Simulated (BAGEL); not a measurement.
# BNH2F (SMILES N[B]F): UHF/def2-TZVP (density fitting with qzvpp-jkfit)

What is the vertical doublet–quartet gap of BNH2F at UHF/def2-TZVP (density fitting with qzvpp-jkfit)? 

The calculation is run with BAGEL 1.2.2.

1 further run of the same task is left out (set aside as unsound or not needed).

### 1 The system as given

The species is BNH2F (5 atoms), meant as a doublet with charge 0. As SMILES, `N[B]F`. The coordinates come from a PBE0-D4/def2-TZVP relaxation. This is one conformer, not always the lowest.

Bond lengths: N1–B2 1.384 Å, B2–F3 1.324 Å, N1–H4 1.003 Å, N1–H5 1.010 Å. Angles: N1–B2–F3 122.6°, B2–N1–H4 122.5°, B2–N1–H5 122.8°, H4–N1–H5 114.7°.

### 2 The energy at UHF/def2-TZVP (density fitting with qzvpp-jkfit)

The input, hf.json:

```json
{ "bagel" : [

{
  "title" : "molecule",
  "basis" : "def2-tzvp.json",
  "df_basis" : "qzvpp-jkfit",
  "angstrom" : "true",
  "geometry" : [
    { "atom" : "N", "xyz" : [      -0.315200,       0.284600,      -0.298300 ] },
    { "atom" : "B", "xyz" : [       0.256800,      -0.904700,       0.119300 ] },
    { "atom" : "F", "xyz" : [       1.186500,      -0.957100,       1.060600 ] },
    { "atom" : "H", "xyz" : [      -1.019600,       0.322000,      -1.012000 ] },
    { "atom" : "H", "xyz" : [      -0.058500,       1.181700,       0.088900 ] }
  ]
},

{
  "title" : "uhf",
  "nopen" : 1
},

{
  "title" : "print",
  "file" : "orbitals.molden",
  "orbitals" : "true"
}

]}
```

The basis set def2-TZVP is read from a file made from the Basis Set Exchange's data (not shown).

On the command line:

```
$ BAGEL_NUM_THREADS=1 BAGEL hf.json > hf.out
```

Log:

```text
* using 1 threads per process

  ===============================================================
  ===============================================================

  *** Geometry ***

  { "atom" : "N", "xyz" : [     -0.595642,      0.537816,     -0.563705 ] },
  { "atom" : "B", "xyz" : [      0.485282,     -1.709635,      0.225444 ] },
  { "atom" : "F", "xyz" : [      2.242160,     -1.808657,      2.004244 ] },
  { "atom" : "H", "xyz" : [     -1.926765,      0.608492,     -1.912403 ] },
  { "atom" : "H", "xyz" : [     -0.110549,      2.233089,      0.167997 ] },

  Number of auxiliary basis functions:      265

  Since a DF basis is specified, we compute 2- and 3-index integrals:
    o Being stored without compression. Storage requirement is 0.023 GB

  Number of basis functions:      105
  Number of electrons      :       23

    * METHOD: MOLECULE                             0.10

  *** Open-shell HF ***

  === Nuclear Repulsion ===
    58.8227885921

      * DIIS with orbital gradients will be used.

  === UHF iteration (def2-tzvp.json) ===
      0       -179.60883920          0.05061612           0.05
      1       -179.77702804          0.03224952           0.05
      2       -179.83133850          0.01904697           0.05
      3       -179.85949974          0.00147217           0.05
      4       -179.86046803          0.00061610           0.05
      5       -179.86059209          0.00018485           0.07
      6       -179.86063181          0.00005607           0.05
      7       -179.86064019          0.00002021           0.06
      8       -179.86064226          0.00000833           0.05
      9       -179.86064314          0.00000421           0.06
     10       -179.86064345          0.00000199           0.05
     11       -179.86064355          0.00000121           0.06
     12       -179.86064357          0.00000039           0.05
     13       -179.86064357          0.00000017           0.06
     14       -179.86064357          0.00000007           0.05
     15       -179.86064357          0.00000003           0.05
     16       -179.86064357          0.00000002           0.06
     17       -179.86064357          0.00000001           0.05
    * SCF iteration converged.

    * S^2 (UHF) is 0.7542

    * Permanent dipole moment:
           (    0.522267,    -0.723851,     0.431911) a.u.

    * METHOD: UHF                                  1.09

    * METHOD: PRINT                                0.02

  ===============================================================
```

It took 1.4 s on 1 thread of Intel Xeon 6975P-C (Granite Rapids), shared host; peak memory 0.084 GiB.

### 3 The quartet, same level

The input, input.json:

```json
{ "bagel": [

{
  "title": "molecule",
  "basis": "def2-tzvp.json",
  "df_basis": "qzvpp-jkfit",
  "angstrom": true,
  "geometry": [
    { "atom": "N", "xyz": [   -0.315200,    0.284600,   -0.298300 ] },
    { "atom": "B", "xyz": [    0.256800,   -0.904700,    0.119300 ] },
    { "atom": "F", "xyz": [    1.186500,   -0.957100,    1.060600 ] },
    { "atom": "H", "xyz": [   -1.019600,    0.322000,   -1.012000 ] },
    { "atom": "H", "xyz": [   -0.058500,    1.181700,    0.088900 ] }
  ]
},
{ "title": "uhf", "nopen": 3 },
{ "title": "print", "file": "orbitals.molden", "orbitals": true }

]}
```

The basis set def2-TZVP is read from a file made from the Basis Set Exchange's data (not shown).

On the command line:

```
$ BAGEL_NUM_THREADS=1 BAGEL input.json > input.out
```

Log:

```text
* using 1 threads per process

  ===============================================================
  ===============================================================

  *** Geometry ***

  { "atom" : "N", "xyz" : [     -0.595642,      0.537816,     -0.563705 ] },
  { "atom" : "B", "xyz" : [      0.485282,     -1.709635,      0.225444 ] },
  { "atom" : "F", "xyz" : [      2.242160,     -1.808657,      2.004244 ] },
  { "atom" : "H", "xyz" : [     -1.926765,      0.608492,     -1.912403 ] },
  { "atom" : "H", "xyz" : [     -0.110549,      2.233089,      0.167997 ] },

  Number of auxiliary basis functions:      265

  Since a DF basis is specified, we compute 2- and 3-index integrals:
    o Being stored without compression. Storage requirement is 0.023 GB

  Number of basis functions:      105
  Number of electrons      :       23

    * METHOD: MOLECULE                             0.10

  *** Open-shell HF ***

  === Nuclear Repulsion ===
    58.8227885921

      * DIIS with orbital gradients will be used.

  === UHF iteration (def2-tzvp.json) ===
      0       -179.42069013          0.04010189           0.06
      1       -179.54161299          0.02777731           0.06
      2       -179.58056379          0.01791774           0.05
      3       -179.60653752          0.00131831           0.06
      4       -179.60747478          0.00051716           0.05
      5       -179.60762984          0.00018656           0.06
      6       -179.60768154          0.00008114           0.05
      7       -179.60769712          0.00005524           0.06
      8       -179.60770237          0.00004310           0.05
      9       -179.60770809          0.00002937           0.06
     10       -179.60771098          0.00001729           0.06
     11       -179.60771172          0.00001008           0.05
     12       -179.60771197          0.00000355           0.06
     13       -179.60771200          0.00000142           0.05
     14       -179.60771201          0.00000067           0.06
     15       -179.60771201          0.00000036           0.05
     16       -179.60771201          0.00000026           0.06
     17       -179.60771201          0.00000022           0.05
     18       -179.60771201          0.00000022           0.06
     19       -179.60771201          0.00000022           0.05
     20       -179.60771201          0.00000022           0.06
     21       -179.60771201          0.00000020           0.05
     22       -179.60771201          0.00000014           0.05
     23       -179.60771201          0.00000009           0.05
     24       -179.60771201          0.00000004           0.05
     25       -179.60771201          0.00000003           0.05
     26       -179.60771201          0.00000002           0.05
     27       -179.60771201          0.00000001           0.05
     28       -179.60771201          0.00000001           0.05
    * SCF iteration converged.

    * S^2 (UHF) is 3.7582

    * Permanent dipole moment:
           (   -0.280556,     0.404121,    -0.230120) a.u.

    * METHOD: UHF                                  1.70

    * METHOD: PRINT                                0.02

  ===============================================================
```

Wall time 2 s (1 thread of Intel Xeon 6975P-C (Granite Rapids), shared host); peak memory 0.083 GiB.

### 4 Outcome

Level: UHF/def2-TZVP (density fitting with qzvpp-jkfit).

```
                                        quantity          value
                           doublet: total energy  -179.86064 Eh
                          doublet: dipole moment         2.52 D
                                   doublet: ⟨S²⟩          0.754
                           quartet: total energy  -179.60771 Eh
                          quartet: dipole moment         1.38 D
                                   quartet: ⟨S²⟩          3.758
vertical energy of the quartet above the doublet       6.883 eV
```

What this shows: At this shape the quartet lies 6.88 eV (159 kcal/mol) above the doublet.
